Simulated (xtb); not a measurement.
# A workflow on AlHOF (SMILES [O][AlH][F])

Aim: a geometry optimisation (GFN1-xTB), then vibrational wavenumbers of AlHOF. 

Program for the calculation: xtb 6.7.1.

3 further runs of the same task are left out: 3 set aside as unsound or not needed.

### 1 The system as given

The species is AlHOF (4 atoms), meant as a doublet with charge 0. As SMILES, `[O][AlH][F]`. Geometry: relaxed at PBE0-D4/def2-TZVP. The run starts from this shape.

Bond lengths: O1–Al2 1.731 Å, Al2–F3 1.641 Å, Al2–H4 1.564 Å. Angles: O1–Al2–F3 117.5°, O1–Al2–H4 119.2°, F3–Al2–H4 123.3°.

### 2 A geometry optimisation at GFN1-xTB (run 1)

Contents of xtb.inp:

```
$chrg 0
$spin 1
$end
```

Contents of coord:

```
$coord
     -0.242451861789     -2.006133253903      2.455510126339  o
      0.072187537961      0.049321851853     -0.069919866611  al
     -2.128776479391     -0.019464179084     -2.252931485779  f
      2.403920603136      1.862514068431     -0.170831241666  h
$end
```

Run with:

```
$ xtb --norestart --wbo -I xtb.inp --gfn 1 --opt vtight --parallel 1 -- coord > coord.out 2> xtb.err
```

The program printed:

```text
* xtb version 6.7.1
[...]
          :  # basis functions                  20          :
[...]
          :  # electrons                        17          :
[...]
          :  Hamiltonian                  GFN1-xTB          :
[...]
          :  net charge                          0          :
          :  unpaired electrons                  1          :
[...]
   *** convergence criteria satisfied after 13 iterations ***
[...]
   *** GEOMETRY OPTIMIZATION CONVERGED AFTER 12 ITERATIONS ***
[...]
   *** convergence criteria satisfied after 3 iterations ***
[...]
         ::                     SUMMARY                     ::
         :::::::::::::::::::::::::::::::::::::::::::::::::::::
         :: total energy             -11.667094050132 Eh    ::
         :: gradient norm              0.000019322149 Eh/a0 ::
         :: HOMO-LUMO gap              5.944250441320 eV    ::
         ::.................................................::
         :: SCC energy               -11.702895186217 Eh    ::
         :: -> electrostatic           0.064377077681 Eh    ::
         :: repulsion energy           0.036335915972 Eh    ::
         :: dispersion energy         -0.000534779887 Eh    ::
         :: halogen bond corr.         0.000000000000 Eh    ::
         :: add. restraining           0.000000000000 Eh    ::
         :: total charge               0.000000000322 e     ::
         :::::::::::::::::::::::::::::::::::::::::::::::::::::
[...]
         9        1.0000           -0.4843903             -13.1809 (HOMO)
        10                         -0.2659431              -7.2367 (LUMO)
[...]
     #   Z sym  total        # sym  WBO       # sym  WBO       # sym  WBO
 ---------------------------------------------------------------------------
     1   8 o    2.036 --     2 al   1.695     4 h    0.216     3 f    0.125
     2  13 al   3.412 --     1 o    1.695     3 f    1.066     4 h    0.650
     3   9 f    1.224 --     2 al   1.066     1 o    0.125
     4   1 h    0.899 --     2 al   0.650     1 o    0.216
 ---------------------------------------------------------------------------
[...]
          | TOTAL ENERGY              -11.667094050132 Eh   |
          | GRADIENT NORM               0.000019322149 Eh/α |
          | HOMO-LUMO GAP               5.944250441320 eV   |
           -------------------------------------------------
[...]
```

Standard error:

```text
normal termination of xtb
```

Wall time 0.033 s (1 thread of AMD EPYC 9R45 (Zen 5), shared host).

The path in brief:

```csv
step,energy from the first frame kept (eV)
0,0.0000
1,-0.1611
2,-0.2835
3,-0.3080
4,-0.3189
5,-0.3234
6,-0.3245
7,-0.3251
8,-0.3252
9,-0.3252
10,-0.3253
11,-0.3253
```

After the run. Bond lengths: O1–Al2 1.604 Å, Al2–F3 1.635 Å, Al2–H4 1.509 Å. Angles: O1–Al2–F3 138.5°, O1–Al2–H4 107.8°, F3–Al2–H4 113.7°.

### 3 Vibrational wavenumbers at GFN1-xTB (run 2)

Contents of coord:

```
$coord
      0.080823586350     -1.799227140517      2.503150121941  o
     -0.113704820919     -0.127329746277     -0.017290994040  al
     -2.008136363595      0.202314078902     -2.435668002030  f
      2.145916295341      1.610481295190     -0.088363593588  h
$end
```

Run with:

```
$ xtb coord -c 0 --uhf 1 --gfn 1 --norestart --wbo --hess -P 1 > run.log
```

The program printed:

```text
* xtb version 6.7.1
[...]
          :  # basis functions                  20          :
[...]
          :  # electrons                        17          :
[...]
          :  Hamiltonian                  GFN1-xTB          :
[...]
          :  net charge                          0          :
          :  unpaired electrons                  1          :
[...]
   *** convergence criteria satisfied after 12 iterations ***
[...]
         ::                     SUMMARY                     ::
         :::::::::::::::::::::::::::::::::::::::::::::::::::::
         :: total energy             -11.667094050143 Eh    ::
         :: gradient norm              0.000018380277 Eh/a0 ::
         :: HOMO-LUMO gap              5.944256139811 eV    ::
         ::.................................................::
         :: SCC energy               -11.702895091971 Eh    ::
         :: -> electrostatic           0.064376790583 Eh    ::
         :: repulsion energy           0.036335821732 Eh    ::
         :: dispersion energy         -0.000534779903 Eh    ::
         :: halogen bond corr.         0.000000000000 Eh    ::
         :: add. restraining           0.000000000000 Eh    ::
         :: total charge               0.000000000322 e     ::
         :::::::::::::::::::::::::::::::::::::::::::::::::::::
[...]
         9        1.0000           -0.4843902             -13.1809 (HOMO)
        10                         -0.2659428              -7.2367 (LUMO)
[...]
 projected vibrational frequencies (cm⁻¹)
eigval :       -0.00    -0.00    -0.00     0.00     0.00     0.00
eigval :      196.93   239.83   422.00   640.80   953.57  1694.74
 reduced masses (amu)
   1: 15.62   2: 19.39   3: 17.79   4: 20.80   5: 19.82   6: 18.96   7: 21.06   8: 10.49
   9:  2.36  10: 20.06  11: 20.83  12:  1.77
 IR intensities (km·mol⁻¹)
   1: 38.79   2:  3.42   3: 10.45   4:  0.22   5:  2.83   6:  5.70   7: 81.96   8: 95.42
   9:  0.34  10: 48.23  11: 93.56  12:  9.45
[...]
         ::                  THERMODYNAMIC                  ::
         :::::::::::::::::::::::::::::::::::::::::::::::::::::
         :: total free energy         -11.683774050375 Eh   ::
         ::.................................................::
         :: total energy              -11.667094050142 Eh   ::
         :: zero point energy           0.009449537781 Eh   ::
         :: G(RRHO) w/o ZPVE           -0.026129538013 Eh   ::
         :: G(RRHO) contrib.           -0.016680000232 Eh   ::
         :::::::::::::::::::::::::::::::::::::::::::::::::::::
[...]
          | TOTAL ENERGY              -11.667094050142 Eh   |
          | TOTAL ENTHALPY            -11.652327526249 Eh   |
          | TOTAL FREE ENERGY         -11.683774050375 Eh   |
          | GRADIENT NORM               0.000018380569 Eh/α |
[...]
```

Standard error:

```text
normal termination of xtb
```

It also wrote vibspectrum:

```text
$vibrational spectrum
#  mode     symmetry     wave number   IR intensity    selection rules
#                         cm**(-1)      (km*mol⁻¹)        IR
     1                      -0.00         0.00000          -
     2                      -0.00         0.00000          -
     3                      -0.00         0.00000          -
     4                       0.00         0.00000          -
     5                       0.00         0.00000          -
     6                       0.00         0.00000          -
     7        a            196.93        81.96432         YES
     8        a            239.83        95.41995         YES
     9        a            422.00         0.33695         YES
    10        a            640.80        48.22758         YES
    11        a            953.57        93.55949         YES
    12        a           1694.74         9.45238         YES
$end
```

Wall time 0.041 s (1 thread of AMD EPYC 9R45 (Zen 5), shared host).

### 4 Results

| quantity | value |
| --- | --- |
| run 1, GFN1-xTB: total energy at the end | -11.66709 Eh |
| run 1, GFN1-xTB: dipole moment | 3.94 D |
| run 1, GFN1-xTB: HOMO energy (partly filled) | -13.18 eV |
| run 1, GFN1-xTB: LUMO energy | -7.24 eV |
| run 1, GFN1-xTB: dispersion energy | -1.40 kJ/mol |
| run 2, GFN1-xTB: lowest harmonic wavenumber | 197 cm⁻¹ |
| run 2, GFN1-xTB: highest harmonic wavenumber | 1695 cm⁻¹ |
| run 2, GFN1-xTB: zero-point energy | 24.8 kJ/mol |

The optimisation (run 1, GFN1-xTB) took 12 steps and changed the energy by -0.325 eV. Mulliken charges (run 1, GFN1-xTB) run from -0.46 on O1 to +0.66 on Al2. All 6 modes (run 2, GFN1-xTB) are real, so the shape is a minimum at this level.
